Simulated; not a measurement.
## fcc Rh

The numbers are results of PBE (PAW), not measurements.

Settings: plane-wave cutoff 500 eV, 16×16×1 k mesh (along the axes of the cell as run), Fermi–Dirac smearing 0.1 eV, scalar-relativistic PAW data made under PBE.

Cell: relaxed at this level.

- surface energy of the (210) face: 2.56 J/m²
- work function of the (210) face: 4.60 eV

The slab of 20 atoms is relaxed and unreconstructed.

The result took around 2.5 core-hours (rough).

The program is a code for electronic structure.
